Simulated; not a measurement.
The input, for the program:

```yaml
crystal:
  periodic: [false, false, false]
  atoms:
    - {symbol: Ge, position_ang: [0.000000, 0.000000, 0.000000]}
    - {symbol: H, position_ang: [0.980597, 1.806267, 1.803936]}
    - {symbol: H, position_ang: [-0.995550, -1.798868, 1.803140]}
    - {symbol: H, position_ang: [-0.976964, 1.800838, -1.811321]}
    - {symbol: H, position_ang: [0.991917, -1.808237, -1.795755]}
basis:
  gaussian: {orbitals: def2-SVP, fitting: {mean_field: def2-universal-jkfit}}
total_charge: 1
magnetization: {spin_polarized: false, initial_magnetization: 1}
correlation: {method: sc_nevpt2, electrons: outside_noble_gas, active_space: {window: {electrons: 5, orbitals: 5}}}
```

```sh
$ dft run in.yaml --threads 1 --pin off --events-out ev --progress --plain --max-ram 2393MiB
```

Output:

```
338 factors; integrals over basis functions are off by at most 6.1e-1 eV
mean field evaluation 1: about -56506.0400 eV, gradient 4.4e0 eV
mean field evaluation 2: about -56506.2115 eV, gradient 1.4e0 eV
mean field evaluation 4: about -56506.2442 eV, gradient 2.1e-1 eV
mean field evaluation 8: about -56506.2447 eV, gradient 1.7e-3 eV
mean field evaluation 16: about -56506.2447 eV, gradient 1.9e-6 eV
mean field evaluation 32: about -56506.0400 eV, gradient 4.4e0 eV
mean field evaluation 64: about -56503.3806 eV, gradient 2.2e0 eV
mean field -56507.58748253 eV, -2076.6155377644 hartree, gradient 2.1e-6 eV, S^2 0.750000; 11 other end points of the search recorded, 0 dependent functions left out
reference -56506.24473071 eV, -2076.5661925451 hartree; 18, 17 occupied and 34, 35 virtual orbitals, 338 factors
state -56512.73293567 eV, -2076.8046296796 hartree
state -56512.73293567 eV, -2076.8046296796 hartree; corrected -56513.85597803 eV, -2076.8459007252 hartree
the orbitals are reached from a further start. From the first start the search ends at -56512.73293184 eV, -2076.8046295390 hartree
Total energy: -56513.85597803 eV, -2076.8459007252 hartree
```

Ran on 1 thread of Arm Neoverse V2, shared host: 6.5 s wall, 0.18 GiB peak host memory.
